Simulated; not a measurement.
Input for the program: R-B97M-V/def2-TZVPPD on CH5N (SMILES CN). Files ending in .json are basis or fitting sets from the Basis Set Exchange.

Input:
```yaml
crystal:
  periodic: [false, false, false]
  atoms:
    - {symbol: C, position_ang: [-0.16183850, 0.74581251, 3.36498978]}
    - {symbol: N, position_ang: [0.07303548, -0.68857416, 3.20940084]}
    - {symbol: H, position_ang: [0.22557977, 1.07124101, 4.33177886]}
    - {symbol: H, position_ang: [-1.23650981, 0.93543199, 3.36761168]}
    - {symbol: H, position_ang: [0.28933845, 1.37897300, 2.58881868]}
    - {symbol: H, position_ang: [1.06508181, -0.89276420, 3.21696124]}
    - {symbol: H, position_ang: [-0.28608244, -1.01388700, 2.32028111]}
basis:
  gaussian:
    orbitals: def2-TZVPPD.json
hamiltonian:
  xc: {name: B97M-V}
scf: {lower_state_search: off}
```

Program output:

```
WARN dft: RAYON_NUM_THREADS=1 ignored (pool sized by the plan → 1); use --threads N
Functional definition: B97M-V
these checks for a lower state are left out or cut short: stability, starts, cluster_reference, orbital_swaps, neighbouring_geometries, increment
integrals: 0.04 GiB planned
648 factors; their error is unknown
mean field: 0.55 GiB planned
mean field evaluation 1: about -2601.6641 eV, gradient 5.9e1 eV
mean field evaluation 2: about -2588.3439 eV, gradient 9.3e1 eV
mean field evaluation 4: about -2609.1396 eV, gradient 5.6e0 eV
mean field evaluation 8: about -2609.2098 eV, gradient 2.2e-2 eV
mean field evaluation 16: about -2609.1864 eV, gradient 4.5e-5 eV
mean field -2609.18643096 eV, -95.8858327677 hartree, gradient 3.4e-6 eV, S^2 0.000000; 0 other end points of the search recorded, 0 dependent functions left out
reference -2609.18648031 eV, -95.8858345813 hartree; 9, 9 occupied and 150, 150 virtual orbitals, 648 factors
Total energy: -2609.18648031 eV, -95.8858345813 hartree
Checks for a lower state left out: stability, starts, cluster_reference, orbital_swaps, neighbouring_geometries, increment
```

Self-consistency was reached.

Cost: roughly 2.6 core-seconds.
